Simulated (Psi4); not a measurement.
# UB3LYP/def2-TZVPPD run of O2F (SMILES [O]OF)

What is the vertical ionisation energy of O2F at UB3LYP/def2-TZVPPD? 

The calculation is run with Psi4 1.11.

5 further runs of the same task are left out: 3 that didn't finish, 2 set aside as unsound or not needed.

### 1 The structure to begin with

O2F: 3 atoms, total charge 0, spin state doublet. As SMILES, `[O]OF`. The shape is that of a PBE0-D4/def2-TZVP optimisation.

Bond lengths: O1–O2 1.181 Å. A long bond or contact: O2–F3 1.573 Å.

### 2 Energy and gradient at UB3LYP/def2-TZVPPD

Contents of fo2.in:

```
memory 2200 mb

molecule system {
  0 2
  O      1.76387036    -0.55830069     0.91130153
  O      0.25184380     0.94083795     0.24175266
  F     -2.01567637    -0.38253726    -1.15303529
  units bohr
  symmetry c1
}

set basis def2-TZVPPD
set reference uks
set puream true
set e_convergence 1e-09
set d_convergence 1e-08
set scf_type pk
set dft_radial_points 99
set dft_spherical_points 590
set maxiter 100

energy_value, wavefunction = gradient("b3lyp", return_wfn=True)
oeprop(wavefunction, "MULLIKEN_CHARGES", "QUADRUPOLE", "DIPOLE", title="B3LYP")
print_variables()
```

Launch:

```console
psi4 -i fo2.in -o fo2.out -n 1
```

fo2.out (excerpt; [...] marks lines left out):

```text
[...]
  Running in c1 symmetry.
[...]
  Nuclear repulsion =   69.596692193105000
[...]
  Multiplicity = 2
[...]
  Nalpha       = 13
  Nbeta        = 12
[...]
    Number of basis functions: 120
[...]
   @UKS iter   1:  -250.09929004661282   -3.14136e-01   4.18891e-03 ADIIS/DIIS
[...]
   @UKS iter  17:  -250.18085095733235   -3.72324e-12   8.53006e-09 DIIS
[...]
   @S^2 Observed:                7.727519194E-01
[...]
    Orbital Energies [Eh]
    ---------------------
    Alpha Occupied:
       1A    -24.698811     2A    -19.403026     3A    -19.321810
       4A     -1.395631     5A     -1.162768     6A     -0.872417
       7A     -0.638837     8A     -0.630539     9A     -0.611819
      10A     -0.426380    11A     -0.412434    12A     -0.390187
      13A     -0.345395
    Alpha Virtual:
      14A     -0.153081    15A      0.033257    16A      0.040229
      17A      0.052908    18A      0.063119    19A      0.109741
      20A      0.112917    21A      0.115697    22A      0.136965
      23A      0.138874    24A      0.170389    25A      0.190335
[...]
  @UKS Final Energy:  -250.18085095733235
   => Energetics <=
    Nuclear Repulsion Energy =             69.5966921931049995
    One-Electron Energy =                -483.6028259529524576
    Two-Electron Energy =                 185.9998448550691705
    DFT Exchange-Correlation Energy =     -22.1745620525540694
    Empirical Dispersion Energy =           0.0000000000000000
    VV10 Nonlocal Energy =                  0.0000000000000000
    Total Energy =                       -250.1808509573323533
[...]
  -Total Gradient:
     Atom            X                  Y                   Z
    ------   -----------------  -----------------  -----------------
       1       -0.011756786341     0.009411649911     0.000000000000
       2        0.002498997901    -0.013213029513     0.000000000000
       3        0.009254578901     0.003795840379    -0.000000000000
[...]
 Multipole Moments:
 ------------------------------------------------------------------------------------
     Multipole            Electronic (a.u.)      Nuclear  (a.u.)        Total (a.u.)
 ------------------------------------------------------------------------------------
 L = 1.  Multiply by 2.5417464519 to convert [e a0] to [Debye]
 Dipole X            :         -0.4964862            1.0974127            0.6009265
 Dipole Y            :          0.0517227            0.1816294            0.2333521
 Dipole Z            :          0.0000000           -0.0000000            0.0000000
 Magnitude           :                                                    0.6446440
 L = 2.  Multiply by 1.3450342976 to convert [e a0^2] to [Debye ang]
 Quadrupole XX       :        -92.8930521           80.7732373          -12.1198148
 Quadrupole XY       :         -1.5935621            1.6479653            0.0544031
[...]
  Mulliken Charges: (a.u.)
   Center  Symbol    Alpha    Beta     Spin     Total
       1     O     4.33739  3.67726  0.66013 -0.01465
       2     O     4.07735  3.64677  0.43058  0.27588
       3     F     4.58526  4.67597 -0.09071 -0.26123
   Total alpha = 13.00000, Total beta = 12.00000, Total charge = -0.00000
  Variable Map:
  ----------------------------------------------------------------------------
  "CURRENT ENERGY"              =>    -250.180850957332
  "CURRENT REFERENCE ENERGY"    =>    -250.180850957332
  "DD SOLVATION ENERGY"         =>       0.000000000000
[...]
```

It took 26 s on 1 thread of Intel Xeon 6975P-C (Granite Rapids), shared host; peak memory 0.73 GiB.

### 3 The singlet cation at the same level

Contents of fo2.xyz:

```xyz
3
FO2
O      0.933400    -0.295440     0.482240
O      0.133270     0.497870     0.127930
F     -1.066650    -0.202430    -0.610160
```

Contents of job.py:

```python
import psi4

psi4.set_memory('2200 MB')
psi4.set_num_threads(1)
psi4.set_output_file('run.log', False)

with open('fo2.xyz') as f:
    atoms = ''.join(f.readlines()[2:])
m = psi4.geometry('1 1\n' + atoms + 'symmetry c1\nno_reorient\nno_com')

psi4.set_options(dict(puream=True, e_convergence=1e-09, d_convergence=1e-08, scf_type='pk', dft_radial_points=99, dft_spherical_points=590))

e_tot, wfn = psi4.gradient('b3lyp/def2-TZVPPD', return_wfn=True)
print('gradient / Eh bohr^-1')
print(e_tot.np.round(6))
print(f'energy = {wfn.energy():.10f} Eh')
```

Launch:

```console
python job.py
```

run.log (excerpt; [...] marks lines left out):

```text
[...]
  Running in c1 symmetry.
[...]
  Nuclear repulsion =   69.596692195353654
[...]
  Multiplicity = 1
[...]
  Nalpha       = 12
  Nbeta        = 12
[...]
    Number of basis functions: 120
[...]
   @RKS iter   1:  -249.50500385619557    2.80150e-01   5.61282e-03 ADIIS/DIIS
[...]
   @RKS iter  14:  -249.70173475025436   -1.19371e-12   4.48751e-09 DIIS
[...]
    Orbital Energies [Eh]
    ---------------------
    Doubly Occupied:
       1A    -25.089498     2A    -19.849922     3A    -19.761123
       4A     -1.788924     5A     -1.526711     6A     -1.238119
       7A     -1.007883     8A     -0.986735     9A     -0.986627
      10A     -0.765677    11A     -0.762897    12A     -0.757972
[...]
  @RKS Final Energy:  -249.70173475025436
   => Energetics <=
    Nuclear Repulsion Energy =             69.5966921953536541
    One-Electron Energy =                -473.9265513023859739
    Two-Electron Energy =                 176.3892537655571857
    DFT Exchange-Correlation Energy =     -21.7611294087791904
    Empirical Dispersion Energy =           0.0000000000000000
    VV10 Nonlocal Energy =                  0.0000000000000000
    Total Energy =                       -249.7017347502543601
[...]
 Multipole Moments:
 ------------------------------------------------------------------------------------
     Multipole            Electronic (a.u.)      Nuclear  (a.u.)        Total (a.u.)
 ------------------------------------------------------------------------------------
 L = 1.  Multiply by 2.5417464519 to convert [e a0] to [Debye]
 Dipole X            :          2.6375606           -2.0153740            0.6221866
 Dipole Y            :          0.5450181           -0.3825373            0.1624808
 Dipole Z            :          1.5136522           -1.1528841            0.3607681
 Magnitude           :                                                    0.7373397
[...]
  -Total Gradient:
     Atom            X                  Y                   Z
    ------   -----------------  -----------------  -----------------
       1        0.063014285620    -0.069566210365     0.027128233695
       2       -0.034329210350     0.091033937367    -0.008966553887
       3       -0.028687785184    -0.021472921466    -0.018163741934
[...]
```

Standard output:

```text
gradient / Eh bohr^-1
[[ 0.063014 -0.069566  0.027128]
 [-0.034329  0.091034 -0.008967]
 [-0.028688 -0.021473 -0.018164]]
energy = -249.7017347503 Eh
```

Wall time 17 s (1 thread of Intel Xeon 6975P-C (Granite Rapids), shared host); peak memory 0.74 GiB.

### 4 Outcome

At UB3LYP/def2-TZVPPD:

```
                                          quantity          value
                         doublet O2F: total energy  -250.18085 Eh
                        doublet O2F: dipole moment         1.64 D
   doublet O2F: HOMO energy (highest over α and β)       -9.40 eV
    doublet O2F: LUMO energy (lowest over α and β)       -4.65 eV
                                 doublet O2F: ⟨S²⟩          0.773
             doublet O2F: largest force on an atom     0.774 eV/Å
                      singlet cation: total energy  -249.70173 Eh
                       singlet cation: HOMO energy      -20.63 eV
                       singlet cation: LUMO energy      -16.61 eV
                     singlet cation: HOMO–LUMO gap        4.02 eV
          singlet cation: largest force on an atom     5.024 eV/Å
vertical ionisation energy (to the singlet cation)      13.037 eV
```

Removing an electron at fixed nuclei costs 13.04 eV (301 kcal/mol). The largest force (doublet O2F) is 0.77 eV/Å: the shape isn't a stationary point for this species at this level. Only the singlet of the ionised species was computed; a triplet could lie lower.
